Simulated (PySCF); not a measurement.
Gas-phase reaction: 2 (CH3)2SiF2 + 3 C2H6 = Si2H6 + 2 C3H8 + 2 CH3CHF2

Energies from PySCF, thermal terms from the rigid-rotor harmonic-oscillator model, ideal gas at 1 bar. † marks an energy on the PBE0/def2-TZVP geometry and frequencies; other levels use their own. MP2 and CCSD(T) freeze the core. 6-31G* has spherical d functions here. All species are closed-shell singlets. B3LYP is the form with VWN-RPA correlation. MP2 isn't extrapolated to the basis-set limit; its ΔH°(298 K) is 852.6 kJ in def2-SVP and 980.3 kJ in def2-TZVPP. CCSD(T) isn't extrapolated to the basis-set limit. The harmonic model lacks anharmonicity and excited electronic states, which grow with temperature; levels with a mode under 35 cm⁻¹ are left out. Internal rotation in (CH3)2SiF2, C2H6, Si2H6, C3H8, CH3CHF2 is treated as a harmonic vibration of one conformer, which makes the entropy rough.

ΔH° and ΔS° at 298 K: B3LYP/6-31G* 861 kJ, 14 J/K; B3LYP/def2-TZVP† 916 kJ, 14 J/K; CCSD(T)/def2-SVP† 799 kJ, 14 J/K; HF/def2-TZVP† 926 kJ, 14 J/K; M06-2X/def2-TZVP† 949 kJ, 14 J/K; MP2/def2-TZVPP† 980 kJ, 14 J/K.

### Question
With the heat capacities included, give log10 K (1 bar) at 800, 1400, 1600, 1800, 2500 K from B3LYP/6-31G*, B3LYP/def2-TZVP†, CCSD(T)/def2-SVP†, HF/def2-TZVP†, M06-2X/def2-TZVP†, MP2/def2-TZVPP†.

### Answer
| T (K) | B3LYP/6-31G* | B3LYP/def2-TZVP† | CCSD(T)/def2-SVP† | HF/def2-TZVP† | M06-2X/def2-TZVP† | MP2/def2-TZVPP† |
|---|---|---|---|---|---|---|
| 800 | -55.7 | -59.3 | -51.7 | -60.0 | -61.5 | -63.5 |
| 1400 | -31.6 | -33.7 | -29.4 | -34.1 | -34.9 | -36.1 |
| 1600 | -27.6 | -29.4 | -25.6 | -29.8 | -30.5 | -31.5 |
| 1800 | -24.4 | -26.1 | -22.7 | -26.4 | -27.1 | -28.0 |
| 2500 | -17.4 | -18.6 | -16.1 | -18.8 | -19.3 | -19.9 |
